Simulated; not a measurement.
Born–Oppenheimer molecular dynamics of C4H7FS (13 atoms, charge 0, multiplicity 1). It starts from a relaxed structure.

Computed with an electronic-structure code, UKS PBE0/STO-3G.

- ensemble: NVT, Nosé–Hoover chain
- time step: 0.5 fs
- steps asked: 269
- set temperature: 1500 K
- thermostat: time constant 100 fs, chain length 3 (defaults)
- seed: 323847

Frames 10 fs apart, positions in Å, forces in eV/Å.

Velocities at 5.0 fs (Å/ps):

```
C -6.43 -2.29 12.00
C 0.72 14.66 -9.02
S 1.98 -0.12 -0.41
C 3.77 -7.75 3.33
C -1.52 -0.60 4.87
F -4.65 -0.16 -5.30
H -14.07 4.78 33.63
H 5.78 -15.76 -29.91
H 19.97 -26.32 -7.00
H 0.94 -8.12 -4.22
H 15.75 -16.09 2.49
H 29.91 9.99 -19.75
H 7.36 10.51 4.34
```

```xyz
13
Properties=species:S:1:pos:R:3:forces:R:3 time_fs=5.0 energy_less_start_eV=1.406 T=516
C -0.084 -1.783 -0.035 0.99 0.46 -2.14
C 0.888 -0.417 -0.001 1.77 -9.42 -1.28
S 2.453 -0.556 -0.421 -0.64 0.62 -0.17
C 0.233 0.598 0.680 -3.15 7.54 0.55
C -0.563 1.508 -0.431 1.56 -0.47 0.20
F -0.726 0.310 1.650 0.38 -0.66 0.56
H -0.864 -1.543 -0.776 -0.50 0.19 0.46
H 0.375 -2.691 -0.524 0.42 1.15 0.81
H -0.563 -2.143 0.896 0.36 0.84 0.01
H 1.015 1.334 0.990 -0.22 -0.07 0.96
H -1.022 2.380 0.046 0.17 0.15 0.20
H 0.227 1.832 -1.165 -1.26 -0.26 0.35
H -1.369 0.905 -0.859 0.12 -0.07 -0.51
13
Properties=species:S:1:pos:R:3:forces:R:3 time_fs=15.0 energy_less_start_eV=0.704 T=1017
C -0.094 -1.760 -0.007 2.24 -0.80 -1.05
C 0.906 -0.574 -0.075 -1.45 1.89 2.97
S 2.469 -0.550 -0.432 -0.07 -0.33 -0.50
C 0.188 0.737 0.695 1.71 -3.15 0.19
C -0.523 1.498 -0.379 1.08 2.64 -2.70
F -0.767 0.288 1.615 -0.14 -0.27 0.16
H -1.107 -1.509 -0.352 0.21 -0.07 -0.49
H 0.461 -2.550 -0.613 -1.71 0.40 0.79
H -0.212 -2.091 1.043 0.30 0.02 -0.20
H 0.962 1.307 1.295 -0.23 0.02 -0.99
H -0.934 2.371 0.103 -0.78 0.81 -0.08
H 0.148 1.875 -1.230 -0.61 -0.60 1.62
H -1.299 0.946 -0.896 -0.54 -0.57 0.29
13
Properties=species:S:1:pos:R:3:forces:R:3 time_fs=25.0 energy_less_start_eV=1.054 T=784
C -0.048 -1.759 -0.007 -0.49 -3.06 0.25
C 0.921 -0.641 -0.002 0.85 4.35 -0.43
S 2.472 -0.552 -0.453 -0.61 -0.37 0.03
C 0.184 0.742 0.715 0.62 -0.94 -0.31
C -0.524 1.610 -0.393 2.72 -1.52 -1.52
F -0.807 0.256 1.589 0.57 0.53 0.06
H -1.098 -1.469 -0.056 -0.22 0.51 0.07
H 0.040 -2.712 -0.645 0.69 1.94 0.66
H 0.161 -2.057 1.034 -0.90 -0.93 0.31
H 0.967 1.398 1.226 -0.49 -0.99 -0.09
H -1.071 2.470 -0.063 -0.16 1.04 0.78
H 0.273 1.892 -1.195 -1.95 -0.53 1.46
H -1.246 0.888 -0.747 -0.63 -0.02 -1.27
13
Properties=species:S:1:pos:R:3:forces:R:3 time_fs=35.0 energy_less_start_eV=1.344 T=606
C -0.047 -1.845 0.096 1.40 1.77 -2.95
C 0.961 -0.458 0.074 -0.85 -6.39 -0.57
S 2.464 -0.562 -0.477 0.10 0.68 -0.05
C 0.196 0.638 0.698 -1.12 4.50 -0.02
C -0.531 1.648 -0.424 4.25 -0.88 -1.77
F -0.825 0.241 1.567 0.18 -0.37 0.12
H -0.990 -1.318 0.141 -1.14 -0.38 -0.20
H 0.035 -2.450 -0.907 -0.03 1.41 2.31
H -0.036 -2.535 0.944 0.80 0.13 0.32
H 0.983 1.241 1.274 -1.02 0.05 -0.46
H -0.936 2.531 0.024 -0.52 0.78 0.82
H 0.277 1.998 -1.207 -1.51 -0.69 2.05
H -1.271 1.166 -1.062 -0.54 -0.61 0.40
13
Properties=species:S:1:pos:R:3:forces:R:3 time_fs=45.0 energy_less_start_eV=1.251 T=702
C -0.011 -1.759 0.159 0.73 -2.82 -4.26
C 0.923 -0.612 0.134 1.78 4.10 0.05
S 2.455 -0.558 -0.500 -2.10 -0.23 1.12
C 0.123 0.732 0.639 2.17 -2.89 2.35
C -0.447 1.629 -0.423 1.70 2.10 -1.06
F -0.838 0.217 1.547 -0.27 0.66 -0.53
H -1.085 -1.617 0.263 -0.15 0.73 0.40
H 0.185 -2.084 -0.945 -1.15 -0.38 2.01
H 0.302 -2.617 0.752 0.21 -0.20 0.53
H 0.789 1.406 1.274 0.07 -0.72 -0.77
H -0.820 2.391 0.227 -0.83 1.70 0.07
H 0.409 2.120 -1.049 -2.05 -1.39 0.95
H -1.304 1.267 -0.969 -0.12 -0.67 -0.88
13
Properties=species:S:1:pos:R:3:forces:R:3 time_fs=55.0 energy_less_start_eV=0.850 T=1024
C 0.040 -1.814 0.100 -0.06 -0.59 0.06
C 0.972 -0.571 0.167 -3.40 0.28 -1.93
S 2.400 -0.555 -0.498 2.09 0.40 -0.39
C 0.151 0.691 0.693 1.57 1.34 0.09
C -0.425 1.695 -0.396 2.97 -1.77 -2.86
F -0.865 0.220 1.512 -0.28 0.36 0.62
H -0.860 -1.570 0.693 -0.13 -0.05 -0.61
H -0.203 -2.353 -0.902 0.68 1.60 1.81
H 0.604 -2.490 0.731 0.00 -1.30 0.14
H 0.939 1.335 1.195 -0.73 -0.49 0.68
H -0.921 2.590 -0.054 -0.32 0.41 0.75
H 0.450 1.986 -1.105 -1.44 -0.20 1.73
H -1.051 1.117 -1.071 -0.94 0.02 -0.08
13
Properties=species:S:1:pos:R:3:forces:R:3 time_fs=65.0 energy_less_start_eV=1.126 T=878
C 0.107 -1.911 0.161 -2.79 2.80 -1.49
C 0.883 -0.493 0.061 1.23 -3.98 0.28
S 2.383 -0.542 -0.500 0.82 0.79 -0.53
C 0.236 0.693 0.782 -3.52 0.43 -1.10
C -0.378 1.673 -0.444 3.43 0.20 1.34
F -0.903 0.242 1.492 -0.13 -0.14 0.03
H -0.729 -1.591 0.814 0.10 -0.82 0.37
H -0.432 -2.144 -0.832 1.32 0.25 1.37
H 0.610 -2.815 0.528 0.52 0.49 0.01
H 0.890 1.086 1.605 0.43 0.90 -1.10
H -0.930 2.538 -0.072 -0.04 0.17 0.51
H 0.554 2.064 -0.991 -1.76 -0.71 0.38
H -1.065 1.109 -1.087 0.39 -0.37 -0.07
13
Properties=species:S:1:pos:R:3:forces:R:3 time_fs=75.0 energy_less_start_eV=1.437 T=720
C 0.081 -1.863 0.239 -0.96 -2.59 -3.48
C 0.850 -0.632 -0.008 1.74 4.57 3.86
S 2.393 -0.509 -0.519 -1.07 -0.29 -0.28
C 0.146 0.726 0.772 2.92 -2.87 -1.96
C -0.232 1.618 -0.366 -2.37 1.21 -2.10
F -0.949 0.264 1.482 -0.01 0.61 0.49
H -0.635 -2.072 1.063 0.40 1.09 -0.31
H -0.418 -1.994 -0.793 -0.18 -0.31 1.83
H 0.840 -2.640 0.206 0.03 -0.91 0.39
H 0.913 1.342 1.296 0.02 -0.94 1.17
H -0.857 2.390 0.111 -0.07 0.42 -0.78
H 0.527 2.087 -1.049 -0.10 -0.63 1.37
H -0.864 0.991 -1.014 -0.35 0.62 -0.21
13
Properties=species:S:1:pos:R:3:forces:R:3 time_fs=85.0 energy_less_start_eV=1.015 T=1091
C 0.065 -1.938 0.187 0.03 1.23 1.76
C 0.918 -0.561 0.156 -0.14 -4.50 -3.48
S 2.378 -0.478 -0.546 -0.30 0.11 0.47
C 0.181 0.580 0.686 -3.03 2.67 4.07
C -0.236 1.634 -0.370 1.50 0.89 -1.33
F -0.988 0.309 1.484 0.59 -0.79 -0.73
H -0.283 -1.888 1.258 -0.15 -0.66 -0.91
H -0.860 -2.134 -0.461 1.62 0.98 0.57
H 0.780 -2.764 0.104 -0.16 -0.20 -0.25
H 0.882 0.996 1.456 0.09 0.90 -0.49
H -0.788 2.550 -0.053 0.41 -0.89 0.61
H 0.786 1.947 -0.701 -1.01 0.27 -0.71
H -0.818 1.194 -1.210 0.56 -0.01 0.43
13
Properties=species:S:1:pos:R:3:forces:R:3 time_fs=95.0 energy_less_start_eV=0.877 T=1257
C 0.132 -1.970 0.233 -2.83 0.17 1.51
C 0.956 -0.698 0.154 -1.27 0.93 0.48
S 2.356 -0.446 -0.565 0.69 -0.07 -0.18
C 0.117 0.560 0.809 3.35 1.80 -4.39
C -0.172 1.687 -0.453 -0.09 -1.00 2.35
F -1.017 0.322 1.466 -2.00 -1.02 1.19
H -0.131 -2.118 1.332 0.23 0.06 -1.30
H -0.868 -1.726 -0.264 1.22 -0.52 0.58
H 0.471 -2.941 -0.142 0.73 0.29 -0.38
H 0.866 1.123 1.441 -0.35 -0.27 -0.01
H -0.700 2.480 0.150 0.19 -0.45 -1.43
H 0.789 2.070 -0.812 0.20 0.05 0.31
H -0.715 1.333 -1.370 -0.08 0.02 1.28
13
Properties=species:S:1:pos:R:3:forces:R:3 time_fs=105.0 energy_less_start_eV=1.475 T=905
C 0.116 -2.015 0.326 -0.90 0.02 -1.75
C 0.964 -0.781 0.141 -0.72 4.90 2.38
S 2.345 -0.417 -0.585 0.39 -1.06 -0.29
C 0.161 0.672 0.729 -0.61 -3.00 2.98
C -0.059 1.664 -0.394 -5.24 0.92 -0.78
F -1.093 0.296 1.468 2.82 0.99 -2.25
H -0.037 -2.534 1.321 0.63 0.87 -1.02
H -0.864 -1.598 -0.042 0.24 -1.01 0.67
H 0.497 -2.666 -0.486 -0.46 -0.78 0.80
H 0.802 1.216 1.498 -0.08 -0.96 -0.43
H -0.734 2.530 -0.075 1.11 -1.12 0.26
H 0.783 2.147 -0.831 1.52 -0.16 -0.60
H -0.744 1.174 -1.143 1.31 0.41 0.03
13
Properties=species:S:1:pos:R:3:forces:R:3 time_fs=115.0 energy_less_start_eV=1.421 T=1020
C 0.065 -2.050 0.305 3.16 0.14 1.86
C 0.923 -0.565 0.254 0.36 -5.31 -3.92
S 2.339 -0.416 -0.609 -1.88 -0.38 1.56
C 0.165 0.590 0.774 -1.12 2.18 2.00
C -0.065 1.657 -0.381 -1.55 -0.84 0.88
F -1.065 0.303 1.384 0.02 -0.42 -0.02
H 0.491 -2.569 1.247 -0.94 0.93 -1.27
H -1.032 -2.043 0.415 0.19 0.81 -0.07
H 0.333 -2.792 -0.492 -0.02 1.21 0.06
H 0.886 0.928 1.587 -0.71 0.99 -0.43
H -0.604 2.611 -0.028 0.82 -1.82 -0.92
H 0.923 1.795 -0.695 2.35 1.49 -0.73
H -0.485 1.087 -1.255 -0.68 1.01 0.98
```

Of the whole run (134 fs, mean temperature of the second half 1007 K): The conserved energy stayed within 0.9 meV per atom of its start (net change 0.84 meV per atom), so the integration is sound. The mean temperature of the second half is 33 % below the set value. A run of 0.13 ps of so small a system gives no equilibrium averages. Limits of this set-up: minimal basis.

Time of the run: 18 min on 1 CPU thread of a shared host.
